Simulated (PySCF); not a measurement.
# MgH2 (SMILES [H][Mg][H]): levels of theory compared

We compute a comparison of 6 runs (M06-2X/ccECP-cc-pVDZ, PBE/ccECP-cc-pVDZ, CCSDT/ccECP-cc-pVDZ, CCSDTQ/ccECP-cc-pVDZ, CISD/ccECP-cc-pVDZ, UCCSD(T)/ccECP-cc-pVDZ) of MgH2. The job is set up through a Python script.

Program for the calculation: PySCF 2.14.0.

4 further runs of the same task are left out: 4 set aside as unsound or not needed.

### Step 1. The molecule

MgH2: 3 atoms, total charge 0, spin state singlet. As SMILES, `[H][Mg][H]`. The Mg1–H3 distance was set to 3.592 Å, away from the relaxed value. At this shape a bond of the SMILES string is far longer than usual.

Bond lengths: Mg1–H2 1.630 Å.

### Step 2. The energy at M06-2X/ccECP-cc-pVDZ (core potential) (run 1)

Contents of geometry.xyz:

```xyz
3

Mg    -0.018386    -0.024408     1.960157
H     -0.036966    -0.046588     3.589917
H      0.016880     0.021220    -1.631680
```

Contents of input.py:

```python
from pyscf import gto, dft

mol = gto.Mole()
mol.atom = 'geometry.xyz'
mol.max_memory = 1860
mol.basis = 'ccecp-cc-pvdz'
mol.ecp = 'ccecp'
mol.verbose = 4
mol.build()

calc0 = dft.RKS(mol)
calc0.xc = 'm06-2x'
calc0.conv_tol = 1e-10
calc0.grids.level = 5
calc0.kernel()
if not calc0.converged:
    calc0 = calc0.newton().run(calc0.mo_coeff, calc0.mo_occ)

energy = calc0.e_tot
print('Final energy', energy)
```

The run is started by

```bash
$ OMP_NUM_THREADS=1 python input.py
```

Log:

```text
PySCF version 2.14.0

[... 72 lines left out ...]
converged SCF energy = -1.85152013053465
Final energy -1.8515201305346507
```

It took 2.1 s on 1 thread of Arm Neoverse V2, shared host; peak memory 0.19 GiB.

### Step 3. The energy at PBE/ccECP-cc-pVDZ (core potential) (run 2)

Contents of input.py:

```python
from pyscf import gto, dft

molecule = gto.M(
    atom='''
Mg  -0.018386  -0.024408   1.960157
H   -0.036966  -0.046588   3.589917
H    0.016880   0.021220  -1.631680
''',
    spin=0,
    max_memory=1860,
    basis='ccecp-cc-pvdz',
    verbose=3,
    ecp={'Mg': 'ccecp', 'H': 'ccecp'},
    charge=0,
)

calc0 = dft.RKS(molecule)
calc0.xc = 'pbe'
calc0.conv_tol = 1e-10
calc0.grids.level = 5
calc0.kernel()
if not calc0.converged:
    calc0 = calc0.newton().run(calc0.mo_coeff, calc0.mo_occ)

etot = calc0.e_tot
print('E = %.10f Eh' % etot)
```

The run is started by

```bash
$ OMP_NUM_THREADS=1 python input.py
```

Log:

```text
converged SCF energy = -1.87262781293096
E = -1.8726278129 Eh
```

Run time: 2.5 s. Hardware: 1 thread of Arm Neoverse V2, shared host; peak memory 0.17 GiB.

Runs 3 to 4 aren't shown in full; the table further down has their settings and results.

### Step 4. A single-point energy at CISD/ccECP-cc-pVDZ (core potential) (run 5)

geometry.xyz: that of step 2 with these lines changed.

```diff
@@ -1,3 +1,3 @@
 3
-
+H2Mg
 Mg    -0.018386    -0.024408     1.960157
```

Contents of run.py:

```python
from pyscf import gto, ci

mol = gto.M(
    atom='geometry.xyz',
    verbose=3,
    ecp={'Mg': 'ccecp', 'H': 'ccecp'},
    max_memory=1860,
    basis='ccecp-cc-pvdz',
)

mf = mol.RHF()
mf.conv_tol = 1e-10
mf.kernel()
if not mf.converged:
    mf = mf.newton().run(mf.mo_coeff, mf.mo_occ)

cisd = ci.CISD(mf)
cisd.kernel()
e_final = cisd.e_tot
print('Final energy', e_final)
```

The run is started by

```bash
$ OMP_NUM_THREADS=1 python run.py
```

Log:

```text
converged SCF energy = -1.77193228882095
E(RCISD) = -1.862983611104404  E_corr = -0.09105132228345175
Final energy -1.862983611104404
```

It took 0.64 s on 1 thread of Arm Neoverse V2, shared host; peak memory 0.13 GiB.

### Step 5. A single-point energy at UCCSD(T)/ccECP-cc-pVDZ (core potential) (run 6)

Contents of calc.py:

```python
from pyscf import gto, scf, cc

mol = gto.M(
    atom=[
    ('Mg', (-0.018386, -0.024408, 1.960157)),
    ('H', (-0.036966, -0.046588, 3.589917)),
    ('H', (0.016880, 0.021220, -1.631680)),
],
    verbose=3,
    ecp='ccecp',
    max_memory=1860,
    basis='ccecp-cc-pvdz',
)

mf = scf.UHF(mol)
mf.conv_tol = 1e-10
mf.kernel()
if not mf.converged:
    mf = mf.newton().run(mf.mo_coeff, mf.mo_occ)
for _ in range(3):
    mo, _, stable, _ = mf.stability(return_status=True)
    if stable:
        break
    mf.kernel(mf.make_rdm1(mo, mf.mo_occ))

mycc = cc.CCSD(mf)
mycc.kernel()
e_t = mycc.ccsd_t()
e_tot = mycc.e_tot + e_t
print('E = %.10f Eh' % e_tot)
```

The run is started by

```bash
$ OMP_NUM_THREADS=1 python calc.py
```

Log:

```text
converged SCF energy = -1.77193228882084  <S^2> = 7.8663742e-12  2S+1 = 1
<class 'pyscf.scf.uhf.UHF'> wavefunction has an internal instability
converged SCF energy = -1.82856620526913  <S^2> = 0.92983199  2S+1 = 2.1724014
<class 'pyscf.scf.uhf.UHF'> wavefunction is stable in the internal stability analysis
E(UCCSD) = -1.869072232589183  E_corr = -0.04050602732005047
UCCSD(T) correction = -0.00133219814702029
E = -1.8704044307 Eh
```

Wall time 1.1 s (1 thread of Arm Neoverse V2, shared host); peak memory 0.13 GiB.

### Step 6. The series

| run | level | integration grid | frozen core orbitals | energy (Eh) | dipole moment (D) of the reference | HOMO energy (eV) | LUMO energy (eV) | wall time |
| --- | --- | --- | --- | --- | --- | --- | --- | --- |
| 1 | M06-2X/ccECP-cc-pVDZ (core potential) | 5 | – | -1.851520 | 3.91 | -6.10 | -2.20 | 2.1 s |
| 2 | PBE/ccECP-cc-pVDZ (core potential) | 5 | – | -1.872628 | 3.35 | -4.77 | -3.47 | 2.5 s |
| 3 | CCSDT/ccECP-cc-pVDZ (core potential) | – | 0 | -1.872304 | 4.79 | -7.08 | -0.56 | 1.1 s |
| 4 | CCSDTQ/ccECP-cc-pVDZ (core potential) | – | 0 | -1.872410 | 4.79 | -7.08 | -0.56 | 61 s |
| 5 | CISD/ccECP-cc-pVDZ (core potential) | – | 0 | -1.862984 | 4.79 | -7.08 | -0.56 | 0.64 s |
| 6 | UCCSD(T)/ccECP-cc-pVDZ (core potential) | – | 0 | -1.870404 | 0.58 | -7.04 | 0.51 | 1.1 s |

### Step 7. Outcome

```
                                    quantity        value
                         run 6: total energy  -1.87040 Eh
 run 6: dipole moment (Hartree–Fock density)       0.58 D
  run 6: HOMO energy (Hartree–Fock orbitals)     -7.04 eV
  run 6: LUMO energy (Hartree–Fock orbitals)      0.51 eV
run 6: HOMO–LUMO gap (Hartree–Fock orbitals)      7.55 eV
                   run 6: correlation energy    -41.8 mEh
                       run 6: (T) correction    -1.33 mEh
    run 6: ⟨S²⟩ of the reference determinant        0.930
                        run 6: T1 diagnostic        0.091
```

What this shows: Totals of different functionals can't be ranked against each other. Spin contamination of the reference: run 6 ⟨S²⟩ = 0.93. Where it is this large, the reference is a mixture of spin states, and values that rest on it are in doubt. All runs together took 68 s, the longest 61 s.
